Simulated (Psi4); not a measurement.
**B2PLYP/cc-pVDZ (density fitting for correlation) run of CH7AlSi (SMILES [CH3][AlH][SiH3])**

Aim: the energy change on altering one bond length of CH7AlSi at B2PLYP/cc-pVDZ (density fitting for correlation), from 2 runs. Input form: a Python script.

The calculation is run with Psi4 1.11.

2 further runs of the same task are left out: 2 set aside as unsound or not needed. Runs told in other sessions of the task aren't counted.

## 1. The structure to begin with

CH7AlSi: 10 atoms, total charge 0, spin state singlet. SMILES: `[CH3][AlH][SiH3]`. The coordinates come from a PBE0-D4/def2-TZVP relaxation.

Bond lengths: C1–Al2 1.953 Å, Al2–Si3 2.461 Å, C1–H4 1.096 Å, C1–H5 1.092 Å, C1–H6 1.096 Å, Al2–H7 1.593 Å, Si3–H8 1.494 Å, Si3–H9 1.494 Å, Si3–H10 1.490 Å. Some angles: C1–Al2–Si3 120.6°, C1–Al2–H7 118.9°, Si3–Al2–H7 120.4°, Al2–C1–H4 110.5°, Al2–C1–H5 113.7°, Al2–C1–H6 110.2°, Al2–Si3–H8 110.9°, Al2–Si3–H9 110.7°, Al2–Si3–H10 114.1°, H4–C1–H5 108.0°.

## 2. The energy at B2PLYP/cc-pVDZ (density fitting for correlation)

ch7alsi.xyz

```xyz
10
CH7AlSi
C     -1.428400     0.967200    -0.792400
Al     0.409100     0.309500    -0.720900
Si     1.161700    -1.107300     1.145400
H     -1.909200     0.659300    -1.727500
H     -2.050600     0.624100     0.036600
H     -1.438000     2.063000    -0.790400
H      1.416900     0.709200    -1.887700
H      0.334900    -2.347600     1.241000
H      1.000200    -0.395000     2.448500
H      2.586600    -1.533600     1.050400
```

calc.py

```python
import psi4

psi4.set_memory('2200 MB')
psi4.set_num_threads(1)
psi4.set_output_file('output.dat', False)

with open('ch7alsi.xyz') as f:
    atoms = ''.join(f.readlines()[2:])
mol = psi4.geometry('0 1\n' + atoms + 'symmetry c1')

psi4.set_options({
    'reference': 'rks',
    'puream': True,
    'e_convergence': 1e-09,
    'd_convergence': 1e-08,
    'scf_type': 'pk',
    'dft_radial_points': 99,
    'dft_spherical_points': 590,
    'num_frozen_docc': 11,
})

e_tot, wfn = psi4.energy('b2plyp/cc-pVDZ', return_wfn=True)
print(f'total energy {e_tot:.8f} hartree = {e_tot * 27.211386:.5f} eV')
```

Run with:

```console
python calc.py
```

output.dat:

```text
[...]
  Running in c1 symmetry.
[...]
  Nuclear repulsion =  127.815678252016326
[...]
  Multiplicity = 1
[...]
  Nalpha       = 20
  Nbeta        = 20
[...]
    Number of basis functions: 85
[...]
   @RKS iter   1:  -573.63253705388320   -6.63322e-01   6.36824e-03 DIIS/ADIIS
[...]
   @RKS iter  10:  -573.79853038214264   -3.18323e-12   3.37555e-09 DIIS
[...]
    Orbital Energies [Eh]
    ---------------------
    Doubly Occupied:
       1A    -67.224287     2A    -57.065910     3A    -10.598003
       4A     -5.617632     5A     -4.449852     6A     -3.871066
       7A     -3.870962     8A     -3.870304     9A     -2.906765
      10A     -2.901062    11A     -2.900465    12A     -0.783081
      13A     -0.604227    14A     -0.461644    15A     -0.456212
      16A     -0.448796    17A     -0.393897    18A     -0.393339
      19A     -0.340663    20A     -0.301526
[...]
  @RKS Final Energy:  -573.79853038214264
   => Energetics <=
    Nuclear Repulsion Energy =            127.8156782520163262
    One-Electron Energy =               -1048.0464916321068358
    Two-Electron Energy =                 369.1617459522996114
    DFT Exchange-Correlation Energy =     -22.7294629543517352
    Empirical Dispersion Energy =           0.0000000000000000
    VV10 Nonlocal Energy =                  0.0000000000000000
    Total Energy =                       -573.7985303821426442
[...]
 Multipole Moments:
 ------------------------------------------------------------------------------------
     Multipole            Electronic (a.u.)      Nuclear  (a.u.)        Total (a.u.)
 ------------------------------------------------------------------------------------
 L = 1.  Multiply by 2.5417464519 to convert [e a0] to [Debye]
 Dipole X            :          2.1040884           -2.4225707           -0.3184822
 Dipole Y            :         -0.1189632            0.3413707            0.2224075
 Dipole Z            :         -0.9677334            0.7769082           -0.1908252
 Magnitude           :                                                    0.4327936
[...]
```

On the terminal:

```text
total energy -573.90503249 hartree = -15616.75137 eV
```

It took 41 s on 1 thread of Intel Xeon Platinum 8175M at 2.50GHz (Skylake/Cascade Lake), shared host; peak memory 1.6 GiB.

## 3. The distorted shape at the same level

ch7alsi.xyz

```xyz
10
CH7AlSi
C     -1.379947     0.753499    -1.183350
Al     0.457553     0.095799    -1.111850
Si     1.210153    -1.321001     0.754450
H     -1.860747     0.445599    -2.118450
H     -2.002147     0.410399    -0.354350
H     -1.389547     1.849299    -1.181350
H      1.465353     0.495499    -2.278650
H      0.383353    -2.561301     0.850050
H      1.000200    -0.395000     2.448500
H      2.635053    -1.747301     0.659450
```

calc.py

```python
import psi4

psi4.set_memory('2200 MB')
psi4.set_num_threads(1)
psi4.set_output_file('ch7alsi.out', False)

with open('ch7alsi.xyz') as f:
    atoms = ''.join(f.readlines()[2:])
m = psi4.geometry('0 1\n' + atoms + 'symmetry c1')

psi4.set_options({
    'puream': True,
    'e_convergence': 1e-09,
    'd_convergence': 1e-08,
    'scf_type': 'pk',
    'dft_radial_points': 99,
    'dft_spherical_points': 590,
    'num_frozen_docc': 11,
})

energy_value = psi4.energy("b2plyp/cc-pVDZ", molecule=m)
print('E =', round(energy_value, 9))
```

Run with:

```console
python calc.py
```

ch7alsi.out:

```text
[...]
  Running in c1 symmetry.
[...]
  Nuclear repulsion =  126.361924282538126
[...]
  Multiplicity = 1
[...]
  Nalpha       = 20
  Nbeta        = 20
[...]
    Number of basis functions: 85
[...]
   @RKS iter   1:  -573.59346992446331   -7.36743e-01   6.37665e-03 DIIS/ADIIS
[...]
   @RKS iter  10:  -573.76278132119717   -6.02540e-12   5.61498e-09 DIIS
[...]
    Orbital Energies [Eh]
    ---------------------
    Doubly Occupied:
       1A    -67.252230     2A    -57.072199     3A    -10.600615
       4A     -5.639967     5A     -4.455865     6A     -3.893798
       7A     -3.893201     8A     -3.892510     9A     -2.912755
      10A     -2.907158    11A     -2.906449    12A     -0.785399
      13A     -0.594717    14A     -0.464012    15A     -0.458437
      16A     -0.452041    17A     -0.401797    18A     -0.353844
      19A     -0.341488    20A     -0.303870
[...]
  @RKS Final Energy:  -573.76278132119717
   => Energetics <=
    Nuclear Repulsion Energy =            126.3619242825381264
    One-Electron Energy =               -1044.8506096997548411
    Two-Electron Energy =                 367.4146857013498106
    DFT Exchange-Correlation Energy =     -22.6887816053301989
    Empirical Dispersion Energy =           0.0000000000000000
    VV10 Nonlocal Energy =                  0.0000000000000000
    Total Energy =                       -573.7627813211970533
[...]
 Multipole Moments:
 ------------------------------------------------------------------------------------
     Multipole            Electronic (a.u.)      Nuclear  (a.u.)        Total (a.u.)
 ------------------------------------------------------------------------------------
 L = 1.  Multiply by 2.5417464519 to convert [e a0] to [Debye]
 Dipole X            :          2.1584747           -2.4642618           -0.3057871
 Dipole Y            :         -0.4190693            0.5252483            0.1061790
 Dipole Z            :         -1.6089717            1.1132986           -0.4956731
 Magnitude           :                                                    0.5920063
[...]
```

Standard output:

```text
E = -573.870304678
```

Run time: 44 s. Hardware: 1 thread of Intel Xeon Platinum 8175M at 2.50GHz (Skylake/Cascade Lake), shared host; peak memory 1.6 GiB.

## 4. Results

At B2PLYP/cc-pVDZ (density fitting for correlation), 11 core orbitals frozen:

| quantity | value |
| --- | --- |
| first shape: total energy | -573.90503 Eh |
| first shape: HOMO energy (SCF part's orbitals) | -8.20 eV |
| first shape: LUMO energy (SCF part's orbitals) | -0.63 eV |
| first shape: HOMO–LUMO gap (SCF part's orbitals) | 7.57 eV |
| distorted shape: total energy | -573.87030 Eh |
| distorted shape: HOMO energy (SCF part's orbitals) | -8.27 eV |
| distorted shape: LUMO energy (SCF part's orbitals) | -0.84 eV |
| distorted shape: HOMO–LUMO gap (SCF part's orbitals) | 7.43 eV |
| energy change with the Si3–H9 bond stretched from 1.494 to 1.942 Å | 0.945 eV |

What this shows: With the Si3–H9 bond stretched from 1.494 to 1.942 Å the energy rises by 0.94 eV (21.8 kcal/mol). The first shape isn't relaxed at this level, so the change isn't measured from a minimum.
